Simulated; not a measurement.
Results of PBE (plane waves, PAW) for K3Sb (P6₃/mmc, No. 194).

Settings: plane-wave cutoff 500 eV, scalar-relativistic PAW data made under PBE.

Computed at the level's own relaxed cell.

**Question.** Give the computed volume per atom, lattice parameter a and c axis length.

**Answer.** 
- volume per atom = 44.13 Å³/atom
- lattice parameter a = 6.123 Å
- c axis length = 10.873 Å

Note: the volume lies 5 % above that of the published cell.

Spin–orbit coupling is not included.
